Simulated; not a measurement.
Input (CCSD(T)/cc-pwCVTZ):
A basis named .json is the Basis Set Exchange file of that set.

Input:
```yaml
crystal:
  periodic: [false, false, false]
  atoms:
    - {symbol: O, position_ang: [0.89541029, -0.76995511, -0.01968689]}
    - {symbol: C, position_ang: [-0.45895806, -0.20397243, 0.20135540]}
    - {symbol: O, position_ang: [-0.57728033, 1.03717373, -0.06337258]}
    - {symbol: H, position_ang: [1.37621960, 0.03121290, -0.27699242]}
    - {symbol: H, position_ang: [-1.16751096, -0.94512725, -0.26666413]}
basis:
  gaussian:
    orbitals: cc-pwCVTZ.json
total_charge: -1
magnetization: {spin_polarized: true, initial_magnetization: 1}
correlation: {method: ccsd_t, electrons: outside_noble_gas}
```

Output:

```
Functional definition: HF
integrals: 0.66 GiB planned
944 factors; integrals over basis functions are off by at most 9.5e-4 eV
mean field: 0.43 GiB planned
mean field evaluation 1: about -5134.3402 eV, gradient 1.9e1 eV
mean field evaluation 2: about -5134.3460 eV, gradient 1.9e1 eV
mean field evaluation 4: about -5136.2301 eV, gradient 3.2e0 eV
mean field evaluation 8: about -5136.3250 eV, gradient 2.8e-1 eV
mean field evaluation 16: about -5136.2970 eV, gradient 1.2e0 eV
mean field evaluation 32: about -5132.6748 eV, gradient 7.8e-1 eV
mean field evaluation 64: about -5132.5186 eV, gradient 2.4e-2 eV
mean field evaluation 96: about -5132.6734 eV, gradient 4.8e-2 eV
mean field -5136.32695591 eV, -188.7565341023 hartree, gradient 6.4e-6 eV, S^2 0.763263; 0 other end points of the search recorded, 0 dependent functions left out
3 core orbitals not correlated
reference -5136.32695591 eV, -188.7565341023 hartree; 10, 9 occupied and 144, 145 virtual orbitals, 944 factors
second order -17.83770990 eV of doubles, -0.00000000 eV of singles
coupled cluster: 1.33 GiB planned
cycle   1  -17.43634336 eV  change    4.0e-1 eV  update   1.0e-1
cycle   2  -17.89306155 eV  change   -4.6e-1 eV  update   3.2e-2
cycle   3  -18.00928539 eV  change   -1.2e-1 eV  update   2.0e-2
cycle   4  -17.99928306 eV  change    1.0e-2 eV  update   7.5e-3
cycle   5  -17.99647146 eV  change    2.8e-3 eV  update   4.2e-3
cycle   6  -17.99844973 eV  change   -2.0e-3 eV  update   1.7e-3
cycle   7  -17.99822929 eV  change    2.2e-4 eV  update   9.3e-4
cycle   8  -17.99838361 eV  change   -1.5e-4 eV  update   4.3e-4
cycle   9  -17.99846223 eV  change   -7.9e-5 eV  update   2.0e-4
cycle  10  -17.99832708 eV  change    1.4e-4 eV  update   8.1e-5
cycle  11  -17.99840415 eV  change   -7.7e-5 eV  update   3.9e-5
cycle  12  -17.99840456 eV  change   -4.1e-7 eV  update   1.8e-5
perturbative correction -0.74532641 eV, -0.0273902405 hartree
Total energy: -5155.07068689 eV, -189.4453535106 hartree
```
